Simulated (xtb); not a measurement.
**GFN1-xTB run of AlNH5Cl (SMILES [NH3+][AlH2-][Cl])**

We compute an optimisation with harmonic vibrations of AlNH5Cl. 

The results are computed with xtb 6.7.1.

11 further runs of the same task are left out: 11 set aside as unsound or not needed.

## (1) The system as given

The species is AlNH5Cl (8 atoms), meant as a singlet with charge 0. As SMILES, `[NH3+][AlH2-][Cl]`. The shape comes from GFN2-xTB, which is rough for such elements, and wasn't checked as a minimum. The run starts from this shape.

Bond lengths: N1–Al2 2.087 Å, Al2–Cl3 2.039 Å, N1–H4 1.019 Å, N1–H5 1.019 Å, N1–H6 1.016 Å, Al2–H7 1.553 Å, Al2–H8 1.554 Å. Some angles: N1–Al2–Cl3 102.4°, N1–Al2–H7 97.1°, N1–Al2–H8 97.2°, Cl3–Al2–H7 117.5°, Cl3–Al2–H8 117.5°, Al2–N1–H4 111.4°, Al2–N1–H5 111.1°, Al2–N1–H6 109.7°, H7–Al2–H8 117.9°, H4–N1–H5 108.2°.

## (2) An optimisation with harmonic vibrations at GFN1-xTB

The input, input.xyz:

```xyz
8
AlClH5N
N     -0.67126     0.66843    -0.35874
Al     0.64490    -0.72620     0.46383
Cl     2.16978    -0.74069    -0.89019
H     -0.98920     0.37864    -1.28210
H     -0.22928     1.58192    -0.44737
H     -1.48556     0.76638     0.24127
H      0.88875     0.00901     1.81019
H     -0.32813    -1.93750     0.46312
```

Started as:

```console
xtb input.xyz --gfn 1 --ohess vtight > input.out
```

The program printed:

```text
* xtb version 6.7.1
[...]
          :  # basis functions                  34          :
[...]
          :  # electrons                        20          :
[...]
          :  Hamiltonian                  GFN1-xTB          :
[...]
          :  net charge                          0          :
          :  unpaired electrons                  0          :
[...]
   *** convergence criteria satisfied after 9 iterations ***
[...]
   *** GEOMETRY OPTIMIZATION CONVERGED AFTER 10 ITERATIONS ***
[...]
   *** convergence criteria satisfied after 3 iterations ***
[...]
         ::                     SUMMARY                     ::
         :::::::::::::::::::::::::::::::::::::::::::::::::::::
         :: total energy             -11.558876401105 Eh    ::
         :: gradient norm              0.000021192610 Eh/a0 ::
         :: HOMO-LUMO gap              6.596334298441 eV    ::
         ::.................................................::
         :: SCC energy               -11.631323234187 Eh    ::
         :: -> electrostatic           0.023074868511 Eh    ::
         :: repulsion energy           0.074662216468 Eh    ::
         :: dispersion energy         -0.002215383387 Eh    ::
         :: halogen bond corr.         0.000000000000 Eh    ::
         :: add. restraining           0.000000000000 Eh    ::
         :: total charge               0.000000000000 e     ::
         :::::::::::::::::::::::::::::::::::::::::::::::::::::
[...]
        10        2.0000           -0.4277084             -11.6385 (HOMO)
        11                         -0.1852976              -5.0422 (LUMO)
[...]
     #   Z sym  total        # sym  WBO       # sym  WBO       # sym  WBO
 ---------------------------------------------------------------------------
     1   7 N    3.246 --     6 H    0.938     4 H    0.935     5 H    0.935
                             2 Al   0.408
     2  13 Al   3.366 --     3 Cl   1.162     8 H    0.884     7 H    0.884
                             1 N    0.408
     3  17 Cl   1.233 --     2 Al   1.162
     4   1 H    0.954 --     1 N    0.935
     5   1 H    0.954 --     1 N    0.935
     6   1 H    0.953 --     1 N    0.938
     7   1 H    0.981 --     2 Al   0.884
     8   1 H    0.981 --     2 Al   0.884
 ---------------------------------------------------------------------------
[...]
 projected vibrational frequencies (cm⁻¹)
eigval :       -0.00    -0.00    -0.00    -0.00     0.00     0.00
eigval :       73.84   138.32   321.55   330.96   389.72   473.34
Molecule has the following symmetry elements: (sigma)
It seems to be the Cs point group
eigval :      524.37   562.39   652.72   749.49  1250.28  1571.93
eigval :     1574.99  1757.97  1789.20  3425.76  3504.22  3514.27
 reduced masses (amu)
   1: 20.64   2: 13.99   3: 23.68   4: 29.83   5: 29.08   6: 24.88   7:  1.92   8: 18.51
[...]
         ::                  THERMODYNAMIC                  ::
         :::::::::::::::::::::::::::::::::::::::::::::::::::::
         :: total free energy         -11.536847442215 Eh   ::
         ::.................................................::
         :: total energy              -11.558876401105 Eh   ::
         :: zero point energy           0.051498720775 Eh   ::
         :: G(RRHO) w/o ZPVE           -0.029469761884 Eh   ::
         :: G(RRHO) contrib.            0.022028958891 Eh   ::
         :::::::::::::::::::::::::::::::::::::::::::::::::::::
[...]
          | TOTAL ENERGY              -11.558876401105 Eh   |
          | TOTAL ENTHALPY            -11.500170028172 Eh   |
          | TOTAL FREE ENERGY         -11.536847442215 Eh   |
          | GRADIENT NORM               0.000021191159 Eh/α |
[...]
```

Standard error:

```text
normal termination of xtb
```

It also wrote vibspectrum:

```text
$vibrational spectrum
#  mode     symmetry     wave number   IR intensity    selection rules
#                         cm**(-1)      (km*mol⁻¹)        IR
     1                      -0.00         0.00000          -
     2                      -0.00         0.00000          -
     3                      -0.00         0.00000          -
     4                      -0.00         0.00000          -
     5                       0.00         0.00000          -
     6                       0.00         0.00000          -
     7        a             73.84         0.06670         YES
     8        a            138.32        15.08986         YES
     9        a            321.55        22.32039         YES
    10        a            330.96        92.73109         YES
    11        a            389.72        60.23219         YES
    12        a            473.34       188.02123         YES
    13        a            524.37       279.67549         YES
    14        a            562.39        68.42639         YES
    15        a            652.72       478.87260         YES
    16        a            749.49       528.42986         YES
    17        a           1250.28       407.59843         YES
    18        a           1571.93        53.40415         YES
    19        a           1574.99        60.91823         YES
    20        a           1757.97       826.82278         YES
    21        a           1789.20       162.12409         YES
    22        a           3425.76        21.39565         YES
    23        a           3504.22         1.27665         YES
    24        a           3514.27         1.28220         YES
$end
```

Wall time 0.32 s (1 thread of Intel Xeon Platinum 8488C (Sapphire Rapids), shared host).

## (3) Summary of results

At GFN1-xTB:

```
                   quantity         value
    total energy at the end  -11.55888 Eh
              dipole moment        7.25 D
                HOMO energy     -11.64 eV
                LUMO energy      -5.04 eV
              HOMO–LUMO gap       6.60 eV
          dispersion energy  -5.82 kJ/mol
 lowest harmonic wavenumber       74 cm⁻¹
highest harmonic wavenumber     3514 cm⁻¹
          zero-point energy  135.2 kJ/mol
```

What this shows: At the final geometry: Bond lengths: N1–Al2 2.086 Å, Al2–Cl3 2.125 Å, N1–H4 1.011 Å, N1–H5 1.011 Å, N1–H6 1.011 Å, Al2–H7 1.527 Å, Al2–H8 1.527 Å. Some angles: N1–Al2–Cl3 98.4°, N1–Al2–H7 101.1°, N1–Al2–H8 101.1°, Cl3–Al2–H7 113.7°, Cl3–Al2–H8 113.8°, Al2–N1–H4 111.4°, Al2–N1–H5 111.3°, Al2–N1–H6 114.4°, H7–Al2–H8 123.1°, H4–N1–H5 106.2°. All 18 modes are real, so the shape is a minimum at this level.
